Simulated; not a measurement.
Starting geometry of a relaxation: Hydrogen isocyanide (intended: SMILES [C-]#[NH+]), bond N2-H3 stretched by 1.4 A.

```xyz
3

C      1.5545     0.2267     0.0266
N      0.4068     0.0709     0.0083
H     -1.9614    -0.2976    -0.0349
```
Charge 0, spin multiplicity 1.

Task: Where does a relaxation with PBE/6-31G, restricted take it?

Result: After 12 energy evaluations the energy has fallen by 120.3 kcal/mol and the intended bonds are there. Against the start: Newly counted as bonds: N2–H3 (2.40 → 1.01 Å). The end point (C∞v): minimum.

Final geometry:
```xyz
3

C      1.1213     0.1670     0.0196
N     -0.0630    -0.0094    -0.0011
H     -1.0584    -0.1576    -0.0185
```

Another start of this set ends 16.4 kcal/mol lower at this level (C#N; C∞v). Bonds are judged by distance (1.2 times the sum of covalent radii, 1.32 for bridging hydrogen, 1.5 where pieces are held stiffly; atoms across a flat four-ring of two O, N, S or halogen bridges, and doubly bridged s-block atoms, are not joined).
